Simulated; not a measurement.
# A workflow on NClO (nitrosyl chloride)

We compute a series of 40 runs (HF/STO-3G, UHF/STO-3G, HF/3-21G, UHF/3-21G, HF/6-31G*, UHF/6-31G*, B3LYP/6-31G*, UB3LYP/6-31G*, and more) of ClNO. 

The calculation is run with an electronic-structure code.

## 1. The structure to begin with

NClO: 3 atoms, total charge 0, spin state singlet. SMILES: `O=NCl`. The coordinates come from a PBE0-D4/def2-TZVP relaxation. The run starts from this shape.

Bond lengths: O1–N2 1.127 Å, N2–Cl3 1.944 Å. Angles: O1–N2–Cl3 113.9°.

## 2. A structure relaxation at HF/STO-3G (paw set gaussian, start density atoms) (run 1)

Contents of in.yaml:

```yaml
crystal:
  periodic: [false, false, false]
  atoms:
    - {symbol: O, position_ang: [1.000080, -0.338330, 0.513880]}
    - {symbol: N, position_ang: [0.052050, -0.599550, -0.035840]}
    - {symbol: Cl, position_ang: [-1.052130, 0.937900, -0.478040]}
basis:
  gaussian: {orbitals: STO-3G}
hamiltonian: {xc: hf}
relax: {f_tol: 0.002}
output: {orbitals: {seedname: orbitals}}
```

Command:

```
dft run in.yaml --threads 1 --pin off --max-ram 3480MiB --events-out events.jsonl --progress --plain --runs-dir runs
```

Output:

```text
Warning: RAYON_NUM_THREADS=1 ignored (pool sized by the plan → 1); use --threads N
The last accepted step is kept in runs//last_step.txt (removed where the run ends without a failure and the disk answers)
[... 50 lines left out ...]
Total energy: -15839.03779876 eV, -582.0739030190 hartree
[... 3 lines left out ...]
Dipole moment:     0.240690    -0.188449     0.112166 e Å
```

Wall time 2 s (1 thread of Arm Neoverse V1, shared host).

The path in brief:

| step | energy from the first frame kept (eV) | largest force (eV/Å) |
| --- | --- | --- |
| 1 | 0.0000 | 10.7407 |
| 2 | -0.3783 | 1.2367 |
| 3 | -0.4049 | 0.3438 |
| 4 | -0.4074 | 0.0457 |
| 5 | -0.4075 | 0.0073 |
| 6 | -0.4075 | 0.0002 |

After the run. Bond lengths: O1–N2 1.203 Å, N2–Cl3 1.862 Å. Angles: O1–N2–Cl3 111.2°.

## 3. The harmonic vibrations at HF/STO-3G (paw set gaussian, start density atoms) (run 2)

Contents of input.yaml:

```yaml
crystal:
  periodic: [false, false, false]
  atoms:
    - {symbol: O, position_ang: [1.010310, -0.305330, 0.523058]}
    - {symbol: N, position_ang: [0.002601, -0.601882, -0.063299]}
    - {symbol: Cl, position_ang: [-1.012911, 0.907232, -0.459759]}
basis:
  gaussian: {orbitals: STO-3G}
hamiltonian: {xc: hf}
phonons: {temperatures: {t_min: 298.15, t_max: 298.15, t_step: 1}}
```

Command:

```
dft run input.yaml --threads 1 --pin off --max-ram 3480MiB --events-out events.jsonl --progress --plain --runs-dir runs
```

Output:

```text
Warning: RAYON_NUM_THREADS=1 ignored (pool sized by the plan → 1); use --threads N
[... 76 lines left out ...]
Total energy: -15839.03780187 eV, -582.0739031332 hartree
[... 3 lines left out ...]
Dipole moment:     0.240690    -0.188450     0.112166 e Å
Vibrations: 509.87 842.62 2002.71 cm⁻¹, zero-point energy 0.207996 eV
```

It took 1.6 s on 1 thread of Arm Neoverse V1, shared host.

Runs 3 to 35 aren't shown in full; the table further down has their settings and results.

## 4. The doublet cation: a structure relaxation at UHF/cc-pVTZ (paw set gaussian, start density atoms) (run 36)

Contents of job.yaml:

```yaml
crystal:
  periodic: [false, false, false]
  atoms:
    - symbol: O
      position_ang: [0.977934, -0.328265, 0.502777]
    - symbol: "N"
      position_ang: [0.056706, -0.599058, -0.033225]
    - symbol: Cl
      position_ang: [-1.034639, 0.927343, -0.469552]
basis:
  gaussian: {orbitals: cc-pVTZ}
total_charge: 1
magnetization: {spin_polarized: true, initial_magnetization: 1}
hamiltonian: {xc: hf}
relax: {}
```

Command:

```
dft run job.yaml --threads 1 --pin off --max-ram 3480MiB --events-out events.jsonl --progress --plain --runs-dir runs
```

Output:

```text
Warning: RAYON_NUM_THREADS=1 ignored (pool sized by the plan → 1); use --threads N
[... 5 lines left out ...]
806 factors; their error is unknown
[... 24 lines left out ...]
806 factors; their error is unknown
[... 12 lines left out ...]
806 factors; their error is unknown
[... 11 lines left out ...]
806 factors; their error is unknown
[... 6 lines left out ...]
806 factors; their error is unknown
[... 5 lines left out ...]
806 factors; their error is unknown
[... 6 lines left out ...]
806 factors; their error is unknown
[... 5 lines left out ...]
806 factors; their error is unknown
[... 4 lines left out ...]
806 factors; their error is unknown
[... 9 lines left out ...]
Total energy: -16012.84766585 eV, -588.4612978221 hartree
[... 3 lines left out ...]
Dipole moment:     1.011240    -0.999475     0.448919 e Å
```

Wall time 49 s (1 thread of Arm Neoverse V1, shared host); peak memory 0.21 GiB.

The path in brief:

```
step  energy from the first frame kept (eV)  largest force (eV/Å)
   1                                 0.0000                5.3477
   2                                -0.2571                3.5125
   3                                -0.7713                7.2359
   4                                -1.3845                2.2304
   5                                -1.5568                2.0686
   6                                -1.5919                0.1529
   7                                -1.5994                0.2070
   8                                -1.6017                0.0168
   9                                -1.6018                0.0117
  10                                -1.6018                0.0633
  11                                -1.6018                0.0021
```

After the run. Bond lengths: O1–N2 1.028 Å.

Runs 37 to 39 aren't shown in full; the table further down has their settings and results.

## 5. The doublet cation: a structure relaxation at UBLYP/cc-pVTZ (paw set gaussian, start density atoms) (run 40)

Contents of in.yaml:

```yaml
basis:
  gaussian: {orbitals: cc-pVTZ}
crystal:
  periodic: [false, false, false]
  atoms:
    - {symbol: O, position_ang: [1.035890, -0.362274, 0.531009]}
    - {symbol: N, position_ang: [0.072801, -0.625360, -0.027198]}
    - {symbol: Cl, position_ang: [-1.108691, 0.987654, -0.503811]}
total_charge: 1
magnetization: {spin_polarized: true, initial_magnetization: 1}
hamiltonian: {xc: {name: BLYP}}
relax: {}
```

Command:

```
dft run in.yaml --threads 1 --pin off --max-ram 3480MiB --events-out events.jsonl --progress --plain --runs-dir runs
```

Output:

```text
Warning: RAYON_NUM_THREADS=1 ignored (pool sized by the plan → 1); use --threads N
[... 1 set-up line as earlier in the session ...]
[... 22 lines left out ...]
615 factors; their error is unknown
[... 12 lines left out ...]
615 factors; their error is unknown
[... 11 lines left out ...]
615 factors; their error is unknown
[... 6 lines left out ...]
615 factors; their error is unknown
[... 5 lines left out ...]
615 factors; their error is unknown
[... 6 lines left out ...]
615 factors; their error is unknown
[... 5 lines left out ...]
615 factors; their error is unknown
[... 5 lines left out ...]
615 factors; their error is unknown
[... 6 lines left out ...]
Total energy: -16048.52271593 eV, -589.7723317311 hartree
[... 3 lines left out ...]
Dipole moment:     0.411541    -0.383057     0.185244 e Å
```

It took 60 s on 1 thread of Arm Neoverse V1, shared host; peak memory 0.16 GiB.

Steps, from the record of the run:

```
step  energy from the first frame kept (eV)  largest force (eV/Å)
   1                                 0.0000                4.1386
   2                                -0.1779                2.8940
   3                                -0.2151                1.2529
   4                                -0.2424                0.5276
   5                                -0.2913                0.6144
   6                                -0.3006                4.7803
   7                                -0.3774                0.2574
   8                                -0.3819                0.0654
   9                                -0.3822                0.0165
  10                                -0.3822                0.0008
```

After the run. Bond lengths: O1–N2 1.093 Å. A long bond or contact: N2–Cl3 2.560 Å.

## 6. Overview of the runs

| run | level | task | walk f tol | partner | energy (Eh) | dipole moment (D) | wall time |
| --- | --- | --- | --- | --- | --- | --- | --- |
| 1 | HF/STO-3G (paw set gaussian, start density atoms) | optimise | 0.002 | base | -582.073903 | 1.56 | 2 s |
| 2 | HF/STO-3G (paw set gaussian, start density atoms) | frequencies | – | base | -582.073903 | 1.56 | 1.6 s |
| 3 | UHF/STO-3G (paw set gaussian, start density atoms) | energy | – | cation | -581.751312 | – | 0.44 s |
| 4 | UHF/STO-3G (paw set gaussian, start density atoms) | optimise | – | cation | -581.769767 | – | 8.7 s |
| 5 | HF/3-21G (paw set gaussian, start density atoms) | optimise | 0.002 | base | -585.752144 | 2.43 | 2.1 s |
| 6 | HF/3-21G (paw set gaussian, start density atoms) | frequencies | – | base | -585.752144 | 2.43 | 2 s |
| 7 | UHF/3-21G (paw set gaussian, start density atoms) | energy | – | cation | -585.370495 | – | 1.1 s |
| 8 | UHF/3-21G (paw set gaussian, start density atoms) | optimise | – | cation | -585.419492 | – | 7.5 s |
| 9 | HF/6-31G* (Cartesian functions, paw set gaussian, start density atoms) | optimise | 0.002 | base | -588.679354 | 1.84 | 3.6 s |
| 10 | HF/6-31G* (Cartesian functions, paw set gaussian, start density atoms) | frequencies | – | base | -588.679354 | 1.84 | 4.8 s |
| 11 | UHF/6-31G* (Cartesian functions, paw set gaussian, start density atoms) | energy | – | cation | -588.301736 | – | 2.3 s |
| 12 | UHF/6-31G* (Cartesian functions, paw set gaussian, start density atoms) | optimise | – | cation | -588.362686 | – | 14 s |
| 13 | B3LYP/6-31G* (Cartesian functions, paw set gaussian, start density atoms) | optimise | 0.002 | base | -590.085209 | 2.06 | 7.8 s |
| 14 | B3LYP/6-31G* (Cartesian functions, paw set gaussian, start density atoms) | frequencies | – | base | -590.085209 | 2.06 | 9.6 s |
| 15 | UB3LYP/6-31G* (Cartesian functions, paw set gaussian, start density atoms) | energy | – | cation | -589.667377 | – | 3 s |
| 16 | UB3LYP/6-31G* (Cartesian functions, paw set gaussian, start density atoms) | optimise | – | cation | -589.688864 | – | 23 s |
| 17 | PBE/def2-SVP (paw set gaussian, start density atoms) | optimise | 0.002 | base | -589.540110 | 1.63 | 5.4 s |
| 18 | PBE/def2-SVP (paw set gaussian, start density atoms) | frequencies | – | base | -589.540110 | 1.63 | 6.3 s |
| 19 | UPBE/def2-SVP (paw set gaussian, start density atoms) | energy | – | cation | -589.130286 | – | 5.1 s |
| 20 | UPBE/def2-SVP (paw set gaussian, start density atoms) | optimise | – | cation | -589.145064 | – | 30 s |
| 21 | MP2/6-31G* (Cartesian functions, paw set gaussian, start density atoms) | optimise | 0.002 | base | -589.167722 | 2.72 | 5.4 s |
| 22 | MP2/6-31G* (Cartesian functions, paw set gaussian, start density atoms) | frequencies | – | base | -589.167722 | 2.72 | 8.1 s |
| 23 | UMP2/6-31G* (Cartesian functions, paw set gaussian, start density atoms) | energy | – | cation | -588.739041 | – | 6 s |
| 24 | UMP2/6-31G* (Cartesian functions, paw set gaussian, start density atoms) | optimise | – | cation | -588.802065 | – | 20 s |
| 25 | SVWN5/def2-TZVP (paw set gaussian, start density atoms) | optimise | 0.002 | base | -587.732658 | 1.44 | 6.6 s |
| 26 | SVWN5/def2-TZVP (paw set gaussian, start density atoms) | frequencies | – | base | -587.732658 | 1.44 | 11 s |
| 27 | PBE-D3(BJ)/def2-TZVP (paw set gaussian, start density atoms) | optimise | 0.002 | base | -589.859918 | 1.77 | 11 s |
| 28 | PBE-D3(BJ)/def2-TZVP (paw set gaussian, start density atoms) | frequencies | – | base | -589.859918 | 1.77 | 14 s |
| 29 | CCSD(T)/cc-pVDZ (paw set gaussian, start density atoms) | optimise | 0.002 | base | -589.245322 | 2.22 | 41 s |
| 30 | CCSD(T)/cc-pVDZ (paw set gaussian, start density atoms) | frequencies | – | base | -589.245322 | 2.22 | 73 s |
| 31 | UCCSD(T)/cc-pVDZ (paw set gaussian, start density atoms) | energy | – | cation | -588.847415 | – | 12 s |
| 32 | UCCSD(T)/cc-pVDZ (paw set gaussian, start density atoms) | optimise | – | cation | -588.882037 | – | 2.6 min |
| 33 | HF/cc-pVTZ (paw set gaussian, start density atoms) | optimise | 0.002 | base | -588.771473 | 2.11 | 6.3 s |
| 34 | HF/cc-pVTZ (paw set gaussian, start density atoms) | frequencies | – | base | -588.771473 | 2.11 | 11 s |
| 35 | UHF/cc-pVTZ (paw set gaussian, start density atoms) | energy | – | cation | -588.402432 | – | 9.6 s |
| 36 | UHF/cc-pVTZ (paw set gaussian, start density atoms) | optimise | – | cation | -588.461298 | – | 49 s |
| 37 | BLYP/cc-pVTZ (paw set gaussian, start density atoms) | optimise | 0.002 | base | -590.165555 | 2.06 | 10 s |
| 38 | BLYP/cc-pVTZ (paw set gaussian, start density atoms) | frequencies | – | base | -590.165555 | 2.06 | 12 s |
| 39 | UBLYP/cc-pVTZ (paw set gaussian, start density atoms) | energy | – | cation | -589.758285 | – | 11 s |
| 40 | UBLYP/cc-pVTZ (paw set gaussian, start density atoms) | optimise | – | cation | -589.772332 | – | 60 s |

## 7. Summary of results

```
                                                                                quantity          value
                                         doublet cation, run 40: total energy at the end  -589.77233 Eh
                                                            doublet cation, run 40: ⟨S²⟩          0.760
                           vertical ionisation energy (to the doublet cation), HF/6-31G*      10.276 eV
                          vertical ionisation energy (to the doublet cation), MP2/6-31G*      11.665 eV
      adiabatic ionisation energy (to the doublet cation, no zero-point term), HF/STO-3G       8.276 eV
       adiabatic ionisation energy (to the doublet cation, no zero-point term), HF/3-21G       9.052 eV
      adiabatic ionisation energy (to the doublet cation, no zero-point term), HF/6-31G*       8.617 eV
     adiabatic ionisation energy (to the doublet cation, no zero-point term), MP2/6-31G*       9.950 eV
adiabatic ionisation energy (to the doublet cation, no zero-point term), CCSD(T)/cc-pVDZ       9.885 eV
     adiabatic ionisation energy (to the doublet cation, no zero-point term), HF/cc-pVTZ       8.440 eV
```

What this shows: At HF/6-31G*: removing an electron at fixed nuclei costs 10.28 eV (991 kJ/mol). Its partner is spin-contaminated (⟨S²⟩ = 0.93 against 0.75), so the difference is in doubt. At MP2/6-31G*: the vertical ionisation energy comes to 11.67 eV (269 kcal/mol). Its partner is spin-contaminated (⟨S²⟩ = 1.11 against 0.75), so the difference is in doubt. At HF/STO-3G: the adiabatic ionisation energy (to the doublet cation, no zero-point term) is 8.28 eV (191 kcal/mol). Its partner is spin-contaminated (⟨S²⟩ = 1.58 against 0.75), so the difference is in doubt. Totals of different functionals can't be ranked against each other. In runs 21, 22, 29, 30 the log says that unrestricted orbitals would lower the reference, so the values rest on an unstable closed-shell determinant (other closed-shell runs at this shape may share the fault). In runs 1, 2, 3, 4 the basis is minimal, so the values are rough. Spin contamination of the reference: run 4 ⟨S²⟩ = 1.58, run 3 ⟨S²⟩ = 1.22, run 23 ⟨S²⟩ = 1.11, run 31 ⟨S²⟩ = 1.06, run 7 ⟨S²⟩ = 1.03, run 11 ⟨S²⟩ = 0.93 (the largest). Where it is this large, the reference is a mixture of spin states, and values that rest on it are in doubt. All runs together took 11 min, the longest 2.6 min.
